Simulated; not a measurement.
Input (RI-MP2/aug-cc-pVTZ):
A basis named .json is the Basis Set Exchange file of that set.

Input:
```yaml
crystal:
  periodic: [false, false, false]
  atoms:
    - {symbol: C, position_ang: [-0.00000000, -0.00000000, -0.63123354]}
    - {symbol: N, position_ang: [0.00000000, 0.00000000, 0.54105732]}
basis:
  gaussian:
    orbitals: aug-cc-pVTZ
    fitting: {mean_field: def2-universal-jkfit, correlation: aug-cc-pVTZ-RIFIT.json}
total_charge: 1
magnetization: {spin_polarized: false}
correlation: {method: mp2, electrons: outside_noble_gas}
```

End of the output:

```
integrals: 0.01 GiB planned
152 factors; integrals over basis functions are off by at most 4.4e-1 eV
212 factors; integrals over basis functions are off by at most 4.0e-1 eV
mean field: 0.10 GiB planned
mean field evaluation 1: about -2487.2626 eV, gradient 5.6e1 eV
mean field evaluation 2: about -2474.7136 eV, gradient 9.6e1 eV
mean field evaluation 4: about -2493.6627 eV, gradient 1.0e0 eV
mean field evaluation 8: about -2493.6869 eV, gradient 7.7e-3 eV
mean field evaluation 16: about -2494.1358 eV, gradient 1.8e-6 eV
mean field evaluation 32: about -2491.5223 eV, gradient 3.0e1 eV
mean field evaluation 64: about -2494.0777 eV, gradient 4.1e0 eV
mean field -2494.13582363 eV, -91.6578009323 hartree, gradient 1.8e-6 eV, S^2 0.000000; 11 other end points of the search recorded, 0 dependent functions left out; unrestricted orbitals would lower it
unrestricted determinant -2496.97806573 eV, -91.7622514030 hartree, S^2 1.2049
2 core orbitals not correlated
reference -2494.13582363 eV, -91.6578009323 hartree; 4, 4 occupied and 86, 86 virtual orbitals, 212 factors
second order -7.48642366 eV of doubles, -0.00000000 eV of singles
Total energy: -2501.62224729 eV, -91.9329219273 hartree
```
